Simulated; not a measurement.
# H3PO2 (SMILES O=[PH2]O) at 6 levels

Wanted: a comparison of 6 runs (UHF/STO-3G, B3LYP/STO-3G, UPBE/STO-3G, UMP2/STO-3G, BCCD(T)/STO-3G, UCCSD(T)/STO-3G) of H3PO2. 

Program for the calculation: unnamed code.

47 further runs of the same task are left out: 4 that didn't finish, 43 set aside as unsound or not needed.

### Step 1. Starting point

H3PO2 has 6 atoms, charge 0, and is taken as a singlet. SMILES: `O=[PH2]O`. The H6–O3 distance was set to 1.438 Å, away from the relaxed value. At this shape a bond of the SMILES string is far longer than usual.

Bond lengths: O1–P2 1.446 Å, P2–O3 1.599 Å, P2–H4 1.390 Å, P2–H5 1.390 Å. Angles: O1–P2–O3 111.7°, O1–P2–H4 116.1°, O1–P2–H5 116.0°, O3–P2–H4 103.6°, O3–P2–H5 103.7°, H4–P2–H5 104.3°. A long bond or contact: O3–H6 1.438 Å.

### Step 2. The energy at UHF/STO-3G (run 1)

Contents of job.yaml:

```yaml
crystal:
  periodic: [false, false, false]
  atoms:
    - {symbol: O, position_ang: [-0.345211, -1.945485, -1.115191]}
    - {symbol: P, position_ang: [-0.218971, -0.608715, -0.578081]}
    - {symbol: O, position_ang: [0.478369, -0.613685, 0.860299]}
    - {symbol: H, position_ang: [-1.408371, 0.077685, -0.363271]}
    - {symbol: H, position_ang: [0.559079, 0.274825, -1.317141]}
    - {symbol: H, position_ang: [0.649650, 0.672250, 1.480220]}
basis:
  gaussian: {orbitals: STO-3G}
magnetization: {spin_polarized: true}
hamiltonian: {xc: hf}
accuracy: high
```

Launch:

```sh
$ dft run job.yaml --threads 1 --pin off --max-ram 2610MiB --events-out events.jsonl --progress --plain --runs-dir runs
```

The log of the run:

```text
Warning: RAYON_NUM_THREADS=1 ignored (pool sized by the plan → 1); use --threads N
Functional definition: HF
  name "HF"
  exchange = exact_x
  correlation = 0
409 factors; integrals over basis functions are off by at most 5.4e-8 eV
mean field evaluation 1: about -13220.5953 eV, gradient 2.6e1 eV
mean field evaluation 2: about -13220.6645 eV, gradient 2.6e1 eV
mean field evaluation 4: about -13226.2126 eV, gradient 2.2e0 eV
mean field evaluation 8: about -13226.2658 eV, gradient 6.5e-5 eV
mean field evaluation 16: about -13226.4649 eV, gradient 1.1e0 eV
mean field -13226.61959647 eV, -486.0693048454 hartree, gradient 2.1e-8 eV, S^2 0.447580; 1 other end points of the search recorded, 0 dependent functions left out
reference -13226.61959647 eV, -486.0693048454 hartree; 17, 17 occupied and 5, 5 virtual orbitals, 409 factors
Total energy: -13226.61959647 eV, -486.0693048454 hartree
```

Wall time 0.26 s (1 thread of Arm Neoverse V1, shared host).

### Step 3. A single-point energy at B3LYP/STO-3G (run 2)

Contents of run.yaml:

```yaml
crystal:
  periodic: [false, false, false]
  atoms:
    - {symbol: O, position_ang: [-0.345211, -1.945485, -1.115191]}
    - {symbol: P, position_ang: [-0.218971, -0.608715, -0.578081]}
    - {symbol: O, position_ang: [0.478369, -0.613685, 0.860299]}
    - {symbol: H, position_ang: [-1.408371, 0.077685, -0.363271]}
    - {symbol: H, position_ang: [0.559079, 0.274825, -1.317141]}
    - {symbol: H, position_ang: [0.649650, 0.672250, 1.480220]}
basis:
  gaussian: {orbitals: STO-3G}
accuracy: high
hamiltonian: {xc: {name: B3LYP}}
```

Launch:

```sh
$ dft run run.yaml --threads 1 --pin off --max-ram 2610MiB --events-out events.jsonl --progress --plain --runs-dir runs
```

The log of the run:

```text
Warning: RAYON_NUM_THREADS=1 ignored (pool sized by the plan → 1); use --threads N
Functional definition: B3LYP
  name "B3LYP"
  parameter a0 = 0.2
  parameter ax = 0.72
  parameter ac = 0.81
  exchange = (1 - a0 - ax)*slater_x + ax*b88_x + a0*exact_x
  correlation = (1 - ac)*vwn_rpa_c + ac*lyp_c
409 factors; integrals over basis functions are off by at most 5.4e-8 eV
mean field evaluation 1: about -13256.0582 eV, gradient 4.2e1 eV
mean field evaluation 2: about -13204.1309 eV, gradient 1.5e2 eV
mean field evaluation 4: about -13262.4079 eV, gradient 1.1e1 eV
mean field evaluation 8: about -13262.7853 eV, gradient 1.5e-1 eV
mean field evaluation 16: about -13262.7855 eV, gradient 2.1e-6 eV
mean field -13262.78546029 eV, -487.3983758269 hartree, gradient 4.9e-8 eV, S^2 0.000000; 0 other end points of the search recorded, 0 dependent functions left out
reference -13262.78548472 eV, -487.3983767245 hartree; 17, 17 occupied and 5, 5 virtual orbitals, 409 factors
Total energy: -13262.78548472 eV, -487.3983767245 hartree
```

Run time: 1.4 s. Hardware: 1 thread of Arm Neoverse V1, shared host; peak memory 0.099 GiB.

Runs 3 to 5 aren't shown in full; the table further down has their settings and results.

### Step 4. The energy at UCCSD(T)/STO-3G (run 6)

job.yaml: that of step 2 with these lines changed.

```diff
@@ -10,5 +10,11 @@
 basis:
-  gaussian: {orbitals: STO-3G}
-magnetization: {spin_polarized: true}
-hamiltonian: {xc: hf}
+  gaussian:
+    orbitals: STO-3G
+magnetization:
+  spin_polarized: true
+correlation:
+  method: ccsd_t
+  frozen_orbitals: {H: 0, O: 1, P: 5}
 accuracy: high
+scf:
+  omitted_lower_state_checks: [cluster_reference, increment]
```

Launch:

```sh
$ dft run job.yaml --threads 1 --pin off --max-ram 2610MiB --events-out events.jsonl --progress --plain --runs-dir runs
```

The log of the run (excerpt; [...] marks lines left out):

```text
Warning: RAYON_NUM_THREADS=1 ignored (pool sized by the plan → 1); use --threads N
[... 2 set-up lines as earlier in the session ...]
[...]
409 factors; integrals over basis functions are off by at most 5.4e-8 eV
[...]
mean field -13226.61959647 eV, -486.0693048454 hartree, gradient 2.1e-8 eV, S^2 0.447580; 2 other end points of the search recorded, 0 dependent functions left out
7 core orbitals not correlated: weight in the atoms' cores, before any rotation towards them, 1.000 or more for the frozen orbitals, at most 0.000 for the correlated occupied ones
reference -13226.61959647 eV, -486.0693048454 hartree; 10, 10 occupied and 5, 5 virtual orbitals, 409 factors
second order -3.20239952 eV of doubles, -0.00000000 eV of singles
cycle   1  -3.58713581 eV  change   -3.8e-1 eV  update   1.3e-1
[...]
cycle  32  -4.86698694 eV  change   -1.3e-9 eV  update   1.6e-9
perturbative correction -0.24689781 eV, -0.0090733272 hartree
Total energy: -13231.73348122 eV, -486.2572366436 hartree
Checks for a lower state left out: cluster_reference, increment
```

Wall time 0.52 s (1 thread of Arm Neoverse V1, shared host).

### Step 5. Overview of the runs

| run | level | frozen core orbitals | energy (Eh) | wall time |
| --- | --- | --- | --- | --- |
| 1 | UHF/STO-3G | – | -486.069305 | 0.26 s |
| 2 | B3LYP/STO-3G | – | -487.398377 | 1.4 s |
| 3 | UPBE/STO-3G | – | -487.089109 | 2.3 s |
| 4 | UMP2/STO-3G | 7 | -486.186991 | 0.28 s |
| 5 | BCCD(T)/STO-3G | 7 | -486.257778 | 0.28 s |
| 6 | UCCSD(T)/STO-3G | 7 | -486.257237 | 0.52 s |

### Step 6. What came out

```
                                          quantity          value
                               run 6: total energy  -486.25724 Eh
run 6: correlation energy (7 core orbitals frozen)     -187.9 mEh
                             run 6: (T) correction      -9.07 mEh
          run 6: ⟨S²⟩ of the reference determinant          0.448
                              run 6: T1 diagnostic          0.063
```

What this shows: Below the UHF energy at the same shape and in the same basis (STO-3G): UMP2 -117.7 mEh; BCCD(T) -188.5 mEh; UCCSD(T) -187.9 mEh. Some of these start from another determinant than that one, so these aren't their correlation energies. Totals of different functionals can't be ranked against each other. In run 5 the log says that unrestricted orbitals would lower the reference, so the values rest on an unstable closed-shell determinant (other closed-shell runs at this shape may share the fault). In runs 1, 2, 3, 4, 5, 6 the basis is minimal, so the values are rough. Spin contamination of the reference: run 1 ⟨S²⟩ = 0.45, run 4 ⟨S²⟩ = 0.45, run 6 ⟨S²⟩ = 0.45. All runs together took 5.1 s, the longest 2.3 s.
